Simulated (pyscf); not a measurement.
# Routes from H₃C–Al(OH)–OH (SMILES [CH3][Al]([OH])[OH]) + CH₃• (SMILES [CH3])

Candidate steps break at most two bonds and form at most two. Each was searched with GFN2-xTB (tblite) first. Structures and frequencies: ωB97X-D3(BJ)/def2-SVP in PySCF. Energies: ωB97M-D3(BJ)/def2-TZVP, kcal/mol, from the separated reactants, doublet surface; ΔG‡ with ideal gas, 1 atm, RRHO with modes under 100 cm⁻¹ raised to 100, one conformer, R ln 2 for chiral ones without a mode under 150 cm⁻¹.

```csv
products,type,ΔE‡,ΔE,ΔG‡ 298 K,ΔG‡ 900 K,ν‡ (cm⁻¹)
•H₂C–Al(OH)–OH + CH₄,hydrogen abstraction,13.3,-6.3,21.9,41.4,1732i
H₃C–CH₃ + [HO–Al–OH]•,substitution at C,36.1,-8.4,47.6,66.8,1153i
```

Row 1: On the reactant side the descent ends in a complex (not fully relaxed), 6.9 kcal/mol under the separated species and 18.9 kcal/mol under the saddle at ωB97X-D3(BJ)/def2-TZVP. 

Candidates for which no direct saddle was found, with how the search ended (this doesn't prove that none exists):
- H₃C–Al(O•)–OH + CH₄: saddle found joins the same species on both sides

Plain bond fissions and candidates not yet searched are not listed, and one of them may be faster. Each barrier is that of the saddle found; lower ones may exist.
